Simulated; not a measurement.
Input file:

```yaml
crystal:
  periodic: [false, false, false]
  atoms:
    - {symbol: Ga, position_ang: [-0.000005, -0.359155, 0.854839]}
    - {symbol: N, position_ang: [-0.000042, -0.211465, -0.558466]}
    - {symbol: P, position_ang: [0.000015, -0.346952, -2.082208]}
    - {symbol: H, position_ang: [0.000031, 0.917572, 1.785835]}
basis:
  gaussian: {orbitals: def2-SVP}
magnetization: {spin_polarized: true, initial_magnetization: 2}
hamiltonian: {xc: {name: PBE}}
correlation: {method: bccd, electrons: outside_noble_gas}
scf: {omitted_lower_state_checks: [cluster_reference]}
```

```sh
$ dft run in.yaml --threads 1 --pin off --events-out ev --progress --plain --max-ram 2393MiB
```

Log:

```
these checks for a lower state are left out or cut short: cluster_reference
672 factors; integrals over basis functions are off by at most 1.2e-3 eV
mean field evaluation 1: about -63128.2637 eV, gradient 6.0e1 eV
mean field evaluation 2: about -63128.2631 eV, gradient 6.0e1 eV
mean field evaluation 4: about -63139.8335 eV, gradient 2.2e1 eV
mean field evaluation 8: about -63142.9061 eV, gradient 7.7e-1 eV
mean field evaluation 16: about -63142.9082 eV, gradient 4.7e-4 eV
mean field evaluation 32: about -63142.6210 eV, gradient 3.2e0 eV
mean field -63142.90818836 eV, -2320.4590761218 hartree, gradient 5.6e-6 eV, S^2 2.013041; 2 other end points of the search recorded, 0 dependent functions left out
20 core orbitals not correlated: weight in the atoms' cores, before any rotation towards them, 0.802 or more for the frozen orbitals, at most 0.160 for the correlated occupied ones
reference -63086.26988498 eV, -2318.3776568634 hartree; 8, 6 occupied and 41, 43 virtual orbitals, 672 factors
second order -8.99800515 eV of doubles, -0.51229661 eV of singles
cycle   1  -9.19539207 eV  change    3.1e-1 eV  update   1.1e-1
cycle   2  -9.51408435 eV  change   -3.2e-1 eV  update   4.5e-2
cycle   3  -9.62012807 eV  change   -1.1e-1 eV  update   1.9e-2
cycle   4  -9.63319687 eV  change   -1.3e-2 eV  update   9.0e-3
cycle   5  -9.63228978 eV  change    9.1e-4 eV  update   5.0e-3
cycle   6  -9.63128850 eV  change    1.0e-3 eV  update   2.9e-3
cycle   7  -9.63039141 eV  change    9.0e-4 eV  update   1.9e-3
cycle   8  -9.63077055 eV  change   -3.8e-4 eV  update   1.1e-3
cycle   9  -9.63057931 eV  change    1.9e-4 eV  update   5.2e-4
cycle  10  -9.63047501 eV  change    1.0e-4 eV  update   2.6e-4
cycle  11  -9.63049700 eV  change   -2.2e-5 eV  update   1.2e-4
cycle  12  -9.63047660 eV  change    2.0e-5 eV  update   5.9e-5
cycle  13  -9.63050208 eV  change   -2.5e-5 eV  update   2.5e-5
cycle  14  -9.63051167 eV  change   -9.6e-6 eV  update   1.2e-5
Total energy: -63095.90039664 eV, -2318.7315716393 hartree
Checks for a lower state left out: cluster_reference
```

Ran on 1 thread of Arm Neoverse V2, shared host: 5.5 s wall, 0.26 GiB peak host memory.
